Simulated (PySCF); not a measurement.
**One shape, several levels: C2H6S (ethanethiol)**

Aim: a comparison of 5 runs (HF/def2-SVP, HF/aug-cc-pVDZ, B3LYP/6-31G*, wB97X/6-31+G*, MP2/def2-SVPD) of C2H6S (ethanethiol). 

The results are computed with PySCF 2.14.0.

### Step 1. The system as given

C2H6S has 9 atoms, charge 0, and is taken as a singlet. SMILES: `CCS`. Geometry: relaxed at PBE0-D4/def2-TZVP. This is one conformer, not always the lowest.

Bond lengths: C1–C2 1.514 Å, C2–S3 1.813 Å, C1–H4 1.091 Å, C1–H5 1.094 Å, C1–H6 1.093 Å, C2–H7 1.093 Å, C2–H8 1.092 Å, S3–H9 1.343 Å. Some angles: C1–C2–S3 114.1°, C1–C2–H7 110.8°, C1–C2–H8 111.5°, S3–C2–H7 104.0°, S3–C2–H8 109.1°, C2–C1–H4 111.0°, C2–C1–H5 110.6°, C2–C1–H6 111.0°, C2–S3–H9 96.8°, H7–C2–H8 106.9°.

### Step 2. Energy and forces at HF/def2-SVP (run 1)

Contents of run.py:

```python
import pyscf.grad
from pyscf import gto, scf

mol = gto.M(
    atom='''
C       -0.681060       0.352580      -0.582130
C        0.639520      -0.221900      -0.114960
S        0.539160      -1.132170       1.449440
H       -1.434960      -0.430450      -0.679020
H       -0.564240       0.844440      -1.552390
H       -1.058220       1.094540       0.125580
H        1.015160      -0.960450      -0.827390
H        1.403980       0.552440      -0.028340
H        0.140660      -0.099050       2.209210
''',
    spin=0,
    basis='def2-svp',
    verbose=4,
    max_memory=1860,
    charge=0,
)

hf = scf.RHF(mol)
hf.conv_tol = 1e-10
hf.kernel()
if not hf.converged:
    hf = hf.newton().run(hf.mo_coeff, hf.mo_occ)

e_tot = hf.e_tot
print('E(%s) = %.9f' % ('HF', e_tot))
grad = hf.Gradients().kernel()
dip = hf.dip_moment()
pop, q = hf.mulliken_pop()
```

The run is started by

```console
$ OMP_NUM_THREADS=1 python run.py
```

The log of the run:

```text
PySCF version 2.14.0

[... 63 lines left out ...]
converged SCF energy = -476.575158911514
[... 12 lines left out ...]
Dipole moment(X, Y, Z, Debye): -0.22492,  1.44993, -0.88114
[... 47 lines left out ...]
pop of  3 H 1s            0.75407
pop of  3 H 2s            0.17706
pop of  3 H 2px           0.01012
pop of  3 H 2py           0.01130
pop of  3 H 2pz           0.00386
pop of  4 H 1s            0.75655
pop of  4 H 2s            0.18152
pop of  4 H 2px           0.00357
pop of  4 H 2py           0.00680
pop of  4 H 2pz           0.01501
pop of  5 H 1s            0.75814
pop of  5 H 2s            0.18574
pop of  5 H 2px           0.00526
pop of  5 H 2py           0.01039
pop of  5 H 2pz           0.00970
pop of  6 H 1s            0.75375
pop of  6 H 2s            0.14652
pop of  6 H 2px           0.00503
pop of  6 H 2py           0.01011
pop of  6 H 2pz           0.00929
pop of  7 H 1s            0.75656
pop of  7 H 2s            0.14823
pop of  7 H 2px           0.01046
pop of  7 H 2py           0.01069
pop of  7 H 2pz           0.00298
pop of  8 H 1s            0.72446
pop of  8 H 2s            0.19245
pop of  8 H 2px           0.00902
pop of  8 H 2py           0.01386
pop of  8 H 2pz           0.00883
 ** Mulliken atomic charges  **
charge of    0C =     -0.02200
charge of    1C =     -0.16633
charge of    2S =     -0.12033
charge of    3H =      0.04358
charge of    4H =      0.03655
charge of    5H =      0.03076
charge of    6H =      0.07530
charge of    7H =      0.07108
charge of    8H =      0.05138
```

Run time: 3.9 s. Hardware: 1 thread of Arm Neoverse V1, shared host; peak memory 0.15 GiB.

### Step 3. Energy and gradient at HF/aug-cc-pVDZ (run 2)

Contents of calc.py:

```python
import pyscf.grad
from pyscf import gto, scf

system = gto.M(
    atom='''
C     -0.681060     0.352580    -0.582130
C      0.639520    -0.221900    -0.114960
S      0.539160    -1.132170     1.449440
H     -1.434960    -0.430450    -0.679020
H     -0.564240     0.844440    -1.552390
H     -1.058220     1.094540     0.125580
H      1.015160    -0.960450    -0.827390
H      1.403980     0.552440    -0.028340
H      0.140660    -0.099050     2.209210
''',
    spin=0,
    max_memory=1860,
    charge=0,
    verbose=3,
    basis='aug-cc-pvdz',
)

hf = scf.RHF(system)
hf.conv_tol = 1e-10
hf.kernel()
if not hf.converged:
    hf = hf.newton().run(hf.mo_coeff, hf.mo_occ)

e_tot = hf.e_tot
print('Final energy', e_tot)
grad = hf.Gradients().kernel()
dip = hf.dip_moment()
pop, q = hf.mulliken_pop()
```

The run is started by

```console
$ OMP_NUM_THREADS=1 python calc.py
```

The log of the run:

```text
converged SCF energy = -476.770456704567
Final energy -476.7704567045673
[... 8 lines left out ...]
Dipole moment(X, Y, Z, Debye): -0.22525,  1.46066, -1.07237
[... 98 lines left out ...]
pop of  5 H 3px          -0.01812
pop of  5 H 3py          -0.01519
pop of  5 H 3pz          -0.01059
pop of  6 H 1s            0.76595
pop of  6 H 2s            0.26719
pop of  6 H 3s            0.00283
pop of  6 H 2px           0.00650
pop of  6 H 2py           0.01187
pop of  6 H 2pz           0.01030
pop of  6 H 3px          -0.01678
pop of  6 H 3py          -0.01456
pop of  6 H 3pz          -0.02927
pop of  7 H 1s            0.76926
pop of  7 H 2s            0.30167
pop of  7 H 3s            0.00331
pop of  7 H 2px           0.01250
pop of  7 H 2py           0.01228
pop of  7 H 2pz           0.00395
pop of  7 H 3px          -0.01717
pop of  7 H 3py          -0.00513
pop of  7 H 3pz          -0.02259
pop of  8 H 1s            0.70895
pop of  8 H 2s            0.15966
pop of  8 H 3s            0.00754
pop of  8 H 2px           0.00964
pop of  8 H 2py           0.01414
pop of  8 H 2pz           0.00918
pop of  8 H 3px           0.01564
pop of  8 H 3py           0.01032
pop of  8 H 3pz          -0.02904
 ** Mulliken atomic charges  **
charge of    0C =      0.32105
charge of    1C =     -0.36873
charge of    2S =      0.19164
charge of    3H =     -0.03355
charge of    4H =     -0.06946
charge of    5H =     -0.07279
charge of    6H =     -0.00404
charge of    7H =     -0.05808
charge of    8H =      0.09397
```

It took 17 s on 1 thread of Arm Neoverse V1, shared host; peak memory 0.36 GiB.

### Step 4. Energy and forces at B3LYP/6-31G(d) (spherical functions) (run 3)

Contents of calc.py:

```python
# CCS
import pyscf.grad
from pyscf import gto, dft

molecule = gto.Mole()
molecule.atom = '''
C   -0.681060   0.352580  -0.582130
C    0.639520  -0.221900  -0.114960
S    0.539160  -1.132170   1.449440
H   -1.434960  -0.430450  -0.679020
H   -0.564240   0.844440  -1.552390
H   -1.058220   1.094540   0.125580
H    1.015160  -0.960450  -0.827390
H    1.403980   0.552440  -0.028340
H    0.140660  -0.099050   2.209210
'''
molecule.verbose = 4
molecule.spin = 0
molecule.basis = '6-31g*'
molecule.max_memory = 1860
molecule.build()

calc0 = dft.RKS(molecule)
calc0.xc = 'b3lyp'
calc0.conv_tol = 1e-10
calc0.grids.level = 5
calc0.kernel()
if not calc0.converged:
    calc0 = calc0.newton().run(calc0.mo_coeff, calc0.mo_occ)

e_final = calc0.e_tot
print('E = %.10f Eh' % e_final)
grad = calc0.Gradients().kernel()
calc0.analyze()
```

The run is started by

```console
$ OMP_NUM_THREADS=1 python calc.py
```

The log of the run:

```text
PySCF version 2.14.0

[... 93 lines left out ...]
Two-electron Energy =                  284.176176433708406
[... 7 lines left out ...]
MO #4   energy= -7.92827505733682  occ= 2
[... 5 lines left out ...]
MO #10  energy= -0.607803020639755 occ= 2
[... 5 lines left out ...]
MO #16  energy= -0.321444128884209 occ= 2
[... 5 lines left out ...]
MO #22  energy= 0.145979944006227  occ= 0
[... 5 lines left out ...]
MO #28  energy= 0.386513355516892  occ= 0
[... 5 lines left out ...]
MO #34  energy= 0.629747692716891  occ= 0
[... 5 lines left out ...]
MO #40  energy= 0.875999250916442  occ= 0
[... 5 lines left out ...]
MO #46  energy= 1.1475147300254    occ= 0
[... 5 lines left out ...]
MO #52  energy= 1.96070417994995   occ= 0
[... 5 lines left out ...]
MO #58  energy= 2.58863121959819   occ= 0
[... 31 lines left out ...]
pop of  2 S 2s            1.99984
pop of  2 S 3s            1.71967
pop of  2 S 4s            0.00652
pop of  2 S 2px           1.99995
pop of  2 S 2py           1.99989
pop of  2 S 2pz           1.99984
pop of  2 S 3px           1.89967
pop of  2 S 3py           1.38846
pop of  2 S 3pz           1.02702
pop of  2 S 4px           0.00392
pop of  2 S 4py           0.00503
pop of  2 S 4pz           0.01413
pop of  2 S 3dxy          0.00292
pop of  2 S 3dyz          0.01132
pop of  2 S 3dz^2         0.00270
pop of  2 S 3dxz          0.00147
pop of  2 S 3dx2-y2       0.00412
pop of  3 H 1s            0.88396
pop of  3 H 2s            0.00776
pop of  4 H 1s            0.89052
pop of  4 H 2s            0.00727
pop of  5 H 1s            0.89411
pop of  5 H 2s            0.00698
pop of  6 H 1s            0.87644
pop of  6 H 2s            0.00787
pop of  7 H 1s            0.88418
pop of  7 H 2s            0.00807
pop of  8 H 1s            0.92010
pop of  8 H 2s            0.00769
 ** Mulliken atomic charges  **
charge of    0C =     -0.29463
charge of    1C =     -0.22394
charge of    2S =     -0.08647
charge of    3H =      0.10828
charge of    4H =      0.10221
charge of    5H =      0.09891
charge of    6H =      0.11568
charge of    7H =      0.10775
charge of    8H =      0.07221
Dipole moment(X, Y, Z, Debye): -0.24033,  1.50148, -0.95247
```

Run time: 16 s. Hardware: 1 thread of Arm Neoverse V1, shared host; peak memory 0.59 GiB.

Run 4 isn't shown in full; the table further down has it.

### Step 5. Energy and gradient at MP2/def2-SVPD (run 5)

Contents of run.py:

```python
import pyscf.grad
from pyscf import gto, mp

molecule = gto.M(
    atom='''
C     -0.681060     0.352580    -0.582130
C      0.639520    -0.221900    -0.114960
S      0.539160    -1.132170     1.449440
H     -1.434960    -0.430450    -0.679020
H     -0.564240     0.844440    -1.552390
H     -1.058220     1.094540     0.125580
H      1.015160    -0.960450    -0.827390
H      1.403980     0.552440    -0.028340
H      0.140660    -0.099050     2.209210
''',
    charge=0,
    basis='def2-svpd',
    max_memory=1860,
    verbose=4,
)

mf = molecule.RHF()
mf.conv_tol = 1e-10
mf.kernel()
if not mf.converged:
    mf = mf.newton().run(mf.mo_coeff, mf.mo_occ)

pt = mp.MP2(mf, frozen=7).run()
etot = pt.e_tot
print('E(%s) = %.9f' % ('MP2', etot))
grad = pt.Gradients().kernel()
mf.analyze()
```

The run is started by

```console
$ OMP_NUM_THREADS=1 python run.py
```

The log of the run:

```text
PySCF version 2.14.0

[... 65 lines left out ...]
converged SCF energy = -476.585189885517
[... 30 lines left out ...]
MO #5   energy= -6.64243961785424  occ= 2
[... 10 lines left out ...]
MO #16  energy= -0.449137406360943 occ= 2
[... 10 lines left out ...]
MO #27  energy= 0.223052698193667  occ= 0
[... 10 lines left out ...]
MO #38  energy= 0.386168873616031  occ= 0
[... 10 lines left out ...]
MO #49  energy= 0.499443259169184  occ= 0
[... 10 lines left out ...]
MO #60  energy= 0.634339869551343  occ= 0
[... 10 lines left out ...]
MO #71  energy= 1.13771769619795   occ= 0
[... 10 lines left out ...]
MO #82  energy= 1.37675683593219   occ= 0
[... 10 lines left out ...]
MO #93  energy= 1.99432307261507   occ= 0
[... 10 lines left out ...]
MO #104 energy= 2.58889334682538   occ= 0
[... 10 lines left out ...]
MO #115 energy= 3.50273137942227   occ= 0
[... 88 lines left out ...]
pop of  5 H 2py           0.00095
pop of  5 H 2pz           0.00067
pop of  5 H 3px           0.00056
pop of  5 H 3py           0.00033
pop of  5 H 3pz           0.00049
pop of  6 H 1s            0.89462
pop of  6 H 2s            0.00725
pop of  6 H 2px           0.00053
pop of  6 H 2py           0.00089
pop of  6 H 2pz           0.00112
pop of  6 H 3px           0.00065
pop of  6 H 3py           0.00059
pop of  6 H 3pz           0.00041
pop of  7 H 1s            0.89988
pop of  7 H 2s            0.00713
pop of  7 H 2px           0.00134
pop of  7 H 2py           0.00108
pop of  7 H 2pz           0.00050
pop of  7 H 3px           0.00049
pop of  7 H 3py           0.00045
pop of  7 H 3pz           0.00072
pop of  8 H 1s            0.92753
pop of  8 H 2s            0.01078
pop of  8 H 2px           0.00242
pop of  8 H 2py           0.00266
pop of  8 H 2pz           0.00259
pop of  8 H 3px           0.00048
pop of  8 H 3py           0.00193
pop of  8 H 3pz           0.00068
 ** Mulliken atomic charges  **
charge of    0C =     -0.23129
charge of    1C =     -0.17678
charge of    2S =     -0.07279
charge of    3H =      0.08721
charge of    4H =      0.08163
charge of    5H =      0.07874
charge of    6H =      0.09394
charge of    7H =      0.08842
charge of    8H =      0.05093
Dipole moment(X, Y, Z, Debye): -0.22623,  1.46333, -1.07196
```

Wall time 21 s (1 thread of Arm Neoverse V1, shared host); peak memory 1.4 GiB.

### Step 6. The series

| run | level | integration grid | frozen core orbitals | energy (Eh) | dipole moment (D) of the reference | HOMO energy (eV) | LUMO energy (eV) | wall time |
| --- | --- | --- | --- | --- | --- | --- | --- | --- |
| 1 | HF/def2-SVP | – | – | -476.575159 | 1.71 | -9.58 | 4.37 | 3.9 s |
| 2 | HF/aug-cc-pVDZ | – | – | -476.770457 | 1.83 | -9.65 | 0.97 | 17 s |
| 3 | B3LYP/6-31G* (spherical functions) | 5 | – | -478.008945 | 1.79 | -6.38 | 0.86 | 16 s |
| 4 | wB97X/6-31+G* (spherical functions) | 5 | – | -477.967355 | 1.88 | -9.19 | 2.00 | 31 s |
| 5 | MP2/def2-SVPD | – | 7 | -477.036001 | 1.83 | -9.68 | 2.47 | 21 s |

### Step 7. Summary of results

```
                                          quantity          value
                               run 5: total energy  -477.03600 Eh
       run 5: dipole moment (Hartree–Fock density)         1.83 D
        run 5: HOMO energy (Hartree–Fock orbitals)       -9.68 eV
        run 5: LUMO energy (Hartree–Fock orbitals)        2.47 eV
      run 5: HOMO–LUMO gap (Hartree–Fock orbitals)       12.15 eV
run 5: correlation energy (7 core orbitals frozen)     -450.8 mEh
                   run 5: largest force on an atom     0.401 eV/Å
```

What this shows: Over runs 1, 2, 3, 4 the dipole moment (its size) runs from 1.71 D (HF/def2-SVP) to 1.88 D (wB97X/6-31+G*). The two ends differ in method and basis. Over runs 1, 2, 3, 4 the HOMO–LUMO gap runs from 7.24 eV (B3LYP/6-31G*) to 13.94 eV (HF/def2-SVP). Totals of different functionals can't be ranked against each other. All runs together took 88 s, the longest 31 s.
